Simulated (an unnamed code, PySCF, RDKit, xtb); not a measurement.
# CHO+: from the formula to a structure, part 2 of 2

Only the formula CHO+ is given (charge +1). Aim: find the structure of lowest free energy at 298.15 K, then its properties.

xtb, the unnamed code and PySCF; isolated molecules.

### 12 Density, orbitals and dipole (PBE0/def2-TZVPD)

File input.yaml:

```yaml
crystal:
  periodic: [false, false, false]
  atoms:
    - {symbol: C, position_ang: [0.000000, 0.000000, -0.000182]}
    - {symbol: O, position_ang: [0.000000, 0.000000, -1.118633]}
    - {symbol: H, position_ang: [0.000000, 0.000000, 1.118815]}
basis:
  gaussian:
    orbitals: def2-TZVPD
output:
  forces: true
  orbitals: {seedname: orbitals}
hamiltonian:
  xc: {name: PBE0}
total_charge: 1
```

Command:

```sh
$ dft run input.yaml --threads 1 --pin off --max-ram 2610MiB --events-out events.jsonl --progress --plain --runs-dir runs
```

Output, shortened:

```text
Warning: RAYON_NUM_THREADS=1 ignored (pool sized by the plan → 1); use --threads N
Functional definition: PBE0
  name "PBE0"
[...]
409 factors; their error is unknown
[...]
mean field -3087.55553153 eV, -113.4655729635 hartree, gradient 4.1e-5 eV, S^2 0.000000; 0 other end points of the search recorded, 0 dependent functions left out
[...]
reference -3087.55554903 eV, -113.4655736066 hartree; 7, 7 occupied and 79, 79 virtual orbitals, 409 factors
Total energy: -3087.55554903 eV, -113.4655736066 hartree
Atom 0 at     0.000000     0.000000    -0.000182 Å, force    -0.000000     0.000000    -1.950167 eV/Å
Atom 1 at     0.000000     0.000000    -1.118633 Å, force     0.000000     0.000000     2.581793 eV/Å
Atom 2 at     0.000000     0.000000     1.118815 Å, force     0.000000    -0.000000    -0.631626 eV/Å
Dipole moment:    -0.000000    -0.000000     0.795884 e Å
```

Run time: 0.74 s. Hardware: 1 thread of Arm Neoverse V2, shared host.

### 13 Frequencies after a tight-binding relaxation (GFN2-xTB)

File start.xyz:

```xyz
3
c368a
C      0.000000     0.000000    -0.000182
O      0.000000     0.000000    -1.118633
H      0.000000     0.000000     1.118815
```

Command:

```sh
$ xtb start.xyz --gfn 2 --ohess tight --chrg 1
```

Output, shortened:

```text
* xtb version 6.7.1
[...]
          :  # basis functions                   9          :
[...]
          :  # electrons                        10          :
[...]
          :  Hamiltonian                  GFN2-xTB          :
[...]
          :  net charge                          1          :
          :  unpaired electrons                  0          :
[...]
   *** convergence criteria satisfied after 9 iterations ***
[...]
   *** GEOMETRY OPTIMIZATION CONVERGED AFTER 5 ITERATIONS ***
[...]
   *** convergence criteria satisfied after 3 iterations ***
[...]
         ::                     SUMMARY                     ::
         :::::::::::::::::::::::::::::::::::::::::::::::::::::
         :: total energy              -6.122119772251 Eh    ::
         :: gradient norm              0.000003688829 Eh/a0 ::
         :: HOMO-LUMO gap              7.204225673572 eV    ::
         ::.................................................::
         :: SCC energy                -6.229569063773 Eh    ::
         :: -> isotropic ES            0.188196707837 Eh    ::
         :: -> anisotropic ES         -0.020549896250 Eh    ::
         :: -> anisotropic XC          0.006476453849 Eh    ::
         :: -> dispersion             -0.000275009027 Eh    ::
         :: repulsion energy           0.107449291522 Eh    ::
         :: add. restraining           0.000000000000 Eh    ::
         :: total charge               1.000000000000 e     ::
         :::::::::::::::::::::::::::::::::::::::::::::::::::::
[...]
         5        2.0000           -0.8957749             -24.3753 (HOMO)
         6                         -0.6310245             -17.1711 (LUMO)
[...]
     #   Z          covCN         q      C6AA      α(0)
     1   6          1.779     0.334    23.793     7.885
     2   8          0.856     0.330    11.353     4.517
     3   1          0.924     0.337     0.609     1.221
[...]
molecular dipole:
                 x           y           z       tot (Debye)
 q only:        0.000       0.000       0.015
   full:        0.000       0.000       0.157       0.399
molecular quadrupole (traceless):
[...]
          | TOTAL ENERGY               -6.122119772251 Eh   |
          | TOTAL ENTHALPY             -6.102808374185 Eh   |
          | TOTAL FREE ENERGY          -6.125665702424 Eh   |
          | GRADIENT NORM               0.000003691633 Eh/α |
[...]
```

### 14 Electronic excitations (TD-B3LYP/def2-SVPD)

An in-house driver calls PySCF's response routines at TD-B3LYP/def2-SVPD; it has no typed input.

Output:

```text
coarse grid: 2792 points
cycle   1  E = -113.3289669343  dE =  6.689e-01  |g| = 6.676e-01  |ddm| = 2.029e+00
cycle   2  E = -112.6921990241  dE =  6.368e-01  |g| = 1.936e+00  |ddm| = 1.524e+00
cycle   3  E = -113.4362519841  dE = -7.441e-01  |g| = 7.107e-02  |ddm| = 1.120e+00
cycle   4  E = -113.4372783011  dE = -1.026e-03  |g| = 2.175e-02  |ddm| = 1.031e-01
cycle   5  E = -113.4373698511  dE = -9.155e-05  |g| = 2.038e-03  |ddm| = 1.969e-02
cycle   6  E = -113.4373707170  dE = -8.659e-07  |g| = 5.082e-04  |ddm| = 2.035e-03
final grid: 27792 points
cycle   7  E = -113.4641132652  dE = -3.346e-06  |g| = 5.323e-03  |ddm| = 1.480e-02
cycle   8  E = -113.4640822038  dE =  3.106e-05  |g| = 1.401e-02  |ddm| = 1.043e-02
cycle   9  E = -113.4641185671  dE = -3.636e-05  |g| = 7.082e-05  |ddm| = 7.549e-03
cycle  10  E = -113.4641185677  dE = -5.245e-10  |g| = 4.689e-05  |ddm| = 8.420e-05
cycle  11  E = -113.4641185681  dE = -4.177e-10  |g| = 6.392e-06  |ddm| = 3.560e-05
converged SCF energy = -113.4641185681

Static polarisability (au): isotropic 9.850, principal 7.700 7.700 14.151

Singlet excitations
state   eV       nm        f      main configurations
  1   9.2146    134.6   0.00000   H->L 0.47, H-1->L+1 0.47
  2   9.5738    129.5   0.00000   H-1->L+1 0.50, H->L 0.50
  3   9.5738    129.5   0.00000   H-1->L 0.50, H->L+1 0.50
  4  11.2452    110.3   0.00204   H-2->L 0.99
  5  11.2452    110.3   0.00204   H-2->L+1 0.99
  6  13.7714     90.0   0.00343   H-1->L+2 0.73, H->L+2 0.15, H-3->L 0.12
  7  13.7714     90.0   0.00343   H->L+2 0.73, H-1->L+2 0.15, H-3->L+1 0.12
  8  14.2246     87.2   0.22566   H->L+1 0.31, H-1->L 0.31, H-2->L+2 0.29

Triplet excitations (Tamm-Dancoff, eV): 7.4606 8.1527 8.1528
```

The roots found:

```tsv
excited state	energy (eV)	strength
1	9.215	0.0000
2	9.574	0.0000
3	9.574	0.0000
4	11.245	0.0020
5	11.245	0.0020
6	13.771	0.0034
7	13.771	0.0034
8	14.225	0.2257
```

### 15 NMR shieldings (GIAO PBE0/pcSseg-1)

An in-house driver calls PySCF's response routines at GIAO PBE0/pcSseg-1; it has no typed input.

Output:

```text
coarse grid: 2792 points
cycle   1  E = -113.2820557338  dE =  6.659e-01  |g| = 6.504e-01  |ddm| = 1.445e+00
cycle   2  E = -112.7925322003  dE =  4.895e-01  |g| = 1.765e+00  |ddm| = 1.004e+00
cycle   3  E = -113.3829860370  dE = -5.905e-01  |g| = 7.207e-02  |ddm| = 6.710e-01
cycle   4  E = -113.3839471790  dE = -9.611e-04  |g| = 2.163e-02  |ddm| = 4.881e-02
cycle   5  E = -113.3840298702  dE = -8.269e-05  |g| = 1.781e-03  |ddm| = 1.050e-02
cycle   6  E = -113.3840304981  dE = -6.279e-07  |g| = 3.861e-04  |ddm| = 1.125e-03
final grid: 27792 points
cycle   7  E = -113.4075474568  dE =  1.821e-05  |g| = 1.298e-02  |ddm| = 1.008e-02
cycle   8  E = -113.4074007395  dE =  1.467e-04  |g| = 3.143e-02  |ddm| = 1.640e-02
cycle   9  E = -113.4075771932  dE = -1.765e-04  |g| = 1.629e-04  |ddm| = 1.180e-02
cycle  10  E = -113.4075771993  dE = -6.098e-09  |g| = 4.650e-05  |ddm| = 1.042e-04
cycle  11  E = -113.4075771997  dE = -3.944e-10  |g| = 9.275e-06  |ddm| = 2.260e-05
converged SCF energy = -113.4075771997

GIAO shielding tensors (ppm)
atom      isotropic    diamagn.    paramagn.     s11        s22        s33       span
  0 C       37.875     259.486    -221.611    -78.690    -78.689    271.005    349.695
  1 O      -57.971     392.340    -450.311   -290.104   -290.103    406.294    696.398
  2 H       23.364      21.494       1.869     19.340     19.340     31.412     12.072
```

Isotropic shieldings, averaged over atoms that the bond graph makes equivalent (absolute, not shifts):

```tsv
atoms	shielding (ppm)
C1	37.9
O2	-58.0
H3	23.36
```

### 16 One electron fewer at the same geometry (PBE0/def2-TZVPD)

input.yaml, as its differences from that of step 12:

```diff
@@ -9,7 +9,7 @@
     orbitals: def2-TZVPD
-output:
-  forces: true
-  orbitals: {seedname: orbitals}
+total_charge: 2
+magnetization:
+  spin_polarized: true
+  initial_magnetization: 1
 hamiltonian:
-  xc: {name: PBE0}
-total_charge: 1
+  xc: pbe0
```

Command:

```sh
$ dft run input.yaml --threads 1 --pin off --max-ram 2610MiB --events-out events.jsonl --progress --plain --runs-dir runs
```

Output:

```text
Warning: RAYON_NUM_THREADS=1 ignored (pool sized by the plan → 1); use --threads N
[... 2 set-up lines as earlier in the session ...]
  parameter a = 0.25
  parameter kappa = 0.804
  parameter beta = 0.06672455060314922
  exchange = (1 - a)*pbe_x(kappa = kappa, mu = beta*pi^2/3) + a*exact_x
  correlation = pbe_c(beta = beta)
409 factors; their error is unknown
mean field evaluation 1: about -3028.4031 eV, gradient 9.4e1 eV
mean field evaluation 2: about -2848.7615 eV, gradient 1.8e2 eV
mean field evaluation 4: about -3058.0318 eV, gradient 1.8e1 eV
mean field evaluation 8: about -3059.8129 eV, gradient 2.6e-1 eV
mean field evaluation 16: about -3059.8209 eV, gradient 1.6e-3 eV
mean field evaluation 32: about -3028.4031 eV, gradient 9.4e1 eV
mean field -3061.16260421 eV, -112.4956507741 hartree, gradient 1.4e-5 eV, S^2 0.752568; 3 other end points of the search recorded, 0 dependent functions left out
reference -3061.16261761 eV, -112.4956512667 hartree; 7, 6 occupied and 79, 80 virtual orbitals, 409 factors
Total energy: -3061.16261761 eV, -112.4956512667 hartree
```

Wall time 2.9 s (1 thread of Arm Neoverse V2, shared host).

Difference from the parent: 26.39 eV.

### 17 One electron more at the same geometry (PBE0/def2-TZVPD)

File input.yaml:

```yaml
crystal:
  periodic: [false, false, false]
  atoms:
    - symbol: C
      position_ang: [0.000000, 0.000000, -0.000182]
    - symbol: O
      position_ang: [0.000000, 0.000000, -1.118633]
    - symbol: H
      position_ang: [0.000000, 0.000000, 1.118815]
basis:
  gaussian:
    orbitals: def2-TZVPD
magnetization:
  spin_polarized: true
  initial_magnetization: 1
hamiltonian:
  xc: {name: PBE0}
scf:
  lower_state_search: off
```

Command:

```sh
$ dft run input.yaml --threads 1 --pin off --max-ram 2610MiB --events-out events.jsonl --progress --plain --runs-dir runs
```

Output, shortened:

```text
Warning: RAYON_NUM_THREADS=1 ignored (pool sized by the plan → 1); use --threads N
[... 2 set-up lines as earlier in the session ...]
[...]
409 factors; their error is unknown
[...]
mean field -3094.63285837 eV, -113.7256599277 hartree, gradient 6.6e-6 eV, S^2 0.754029; 0 other end points of the search recorded, 0 dependent functions left out
reference -3094.63288637 eV, -113.7256609565 hartree; 8, 7 occupied and 78, 79 virtual orbitals, 409 factors
Total energy: -3094.63288637 eV, -113.7256609565 hartree
Checks for a lower state left out: stability, starts, cluster_reference, orbital_swaps, neighbouring_geometries, increment
```

It took 0.7 s on 1 thread of Arm Neoverse V2, shared host.

Parent less the species with the added electron: 7.08 eV.

### 18 The triplet at the same geometry (PBE0/def2-TZVPD)

File input.yaml:

```yaml
crystal:
  periodic: [false, false, false]
  atoms:
    - {symbol: C, position_ang: [0.000000, 0.000000, -0.000182]}
    - {symbol: O, position_ang: [0.000000, 0.000000, -1.118633]}
    - {symbol: H, position_ang: [0.000000, 0.000000, 1.118815]}
basis:
  gaussian:
    orbitals: def2-TZVPD
total_charge: 1
magnetization:
  spin_polarized: true
  initial_magnetization: 2
hamiltonian:
  xc: pbe0
```

Command:

```sh
$ dft run input.yaml --threads 1 --pin off --max-ram 2610MiB --events-out events.jsonl --progress --plain --runs-dir runs
```

Output, shortened:

```text
Warning: RAYON_NUM_THREADS=1 ignored (pool sized by the plan → 1); use --threads N
[... 7 set-up lines as earlier in the session ...]
409 factors; their error is unknown
mean field evaluation 1: about -3063.1457 eV, gradient 6.2e1 eV
mean field evaluation 2: about -2968.3045 eV, gradient 1.4e2 eV
mean field evaluation 4: about -3076.1146 eV, gradient 1.8e1 eV
mean field evaluation 8: about -3077.5488 eV, gradient 8.7e-2 eV
mean field evaluation 16: about -3077.5595 eV, gradient 9.1e-3 eV
mean field evaluation 32: about -3077.5595 eV, gradient 1.6e-4 eV
mean field -3079.84165528 eV, -113.1820932398 hartree, gradient 5.3e-5 eV, S^2 2.008059; 2 other end points of the search recorded, 0 dependent functions left out
reference -3079.84167539 eV, -113.1820939790 hartree; 8, 6 occupied and 78, 80 virtual orbitals, 409 factors
Total energy: -3079.84167539 eV, -113.1820939790 hartree
```

Run time: 2.4 s. Hardware: 1 thread of Arm Neoverse V2, shared host.

It lies 7.71 eV above the singlet.

### 19 Stability of the closed-shell solution (PBE0/def2-SVP)

File job.py:

```python
from pyscf import gto, dft

mol = gto.M(
    atom=[
    ('C', (0.000000, 0.000000, -0.000182)),
    ('O', (0.000000, 0.000000, -1.118633)),
    ('H', (0.000000, 0.000000, 1.118815)),
],
    max_memory=1860,
    basis='def2-svp',
    verbose=3,
    charge=1,
    spin=0,
)

myscf = dft.RKS(mol, xc='pbe0')
myscf = myscf.density_fit(auxbasis='def2-universal-jkfit')
myscf.max_cycle = 100
myscf.grids.level = 3
myscf.kernel()
if not myscf.converged:
    myscf = myscf.newton().run(myscf.mo_coeff, myscf.mo_occ)

e_tot = myscf.e_tot
print('E = %.10f Eh' % e_tot)
mo_i, mo_e, stable_i, stable_e = myscf.stability(internal=True, external=True, return_status=True)
print('stable: internal', stable_i, 'external', stable_e)
```

Command:

```sh
$ OMP_NUM_THREADS=1 python job.py
```

Output:

```text
converged SCF energy = -113.331812710825
E = -113.3318127108 Eh
<class 'pyscf.df.df_jk.DFRKS'> wavefunction is stable in the internal stability analysis
<class 'pyscf.df.df_jk.DFRKS'> wavefunction is stable in the real -> complex stability analysis
<class 'pyscf.df.df_jk.DFRKS'> wavefunction is stable in the RHF/RKS -> UHF/UKS stability analysis
stable: internal True external True
```

### 20 Summary of results

What follows sums up all 2 parts.

| quantity | value |
| --- | --- |
| lowest structure found | [CH+]=O, singlet, C∞v |
| next finalist | [C][OH] ‡, singlet, 38.4 kcal/mol higher in G |
| share at equilibrium, among the finalists | 100.0 % |
| funnel | 3 starts, 2 minima at GFN2-xTB, 4 screening runs, 3 relaxed, 3 ranked |
| harmonic wavenumbers, lowest and highest (PBE-D3(BJ)/def2-SVP) | 814 and 3151 cm⁻¹ |
| rotational constants, same geometry | 1.455 cm⁻¹ |
| HOMO energy (PBE0/def2-TZVPD) | -22.66 eV |
| LUMO energy (PBE0/def2-TZVPD) | -10.24 eV |
| HOMO–LUMO gap (PBE0/def2-TZVPD) | 12.42 eV |
| lowest excitation (TD-B3LYP/def2-SVPD) | 9.21 eV (f = 0.000) |
| lowest triplet excitation, same level, Tamm-Dancoff | 7.46 eV |
| vertical ionisation energy | 26.39 eV |
| vertical recombination energy (electron added) | 7.08 eV |
| vertical triplet less singlet | +7.71 eV |

What this shows: The lowest structure found is `[CH+]=O`. The margin of 38.4 kcal/mol over the next finalist is beyond the usual error of the last level; it says nothing of structures that weren't ranked. r2SCAN-D4/def2-SVP, PBE-D3(BJ)/def2-SVP, HF/def2-TZVPP and MP2/def2-TZVPP already put its bonding pattern lowest among the structures in one piece. Lowest found is not proven lowest: the search is finite, and each finalist counts with one conformer.

‡ marks the bonded skeleton alone, with all bonds drawn single: no Lewis structure was assigned that passes a check against the bond lengths.
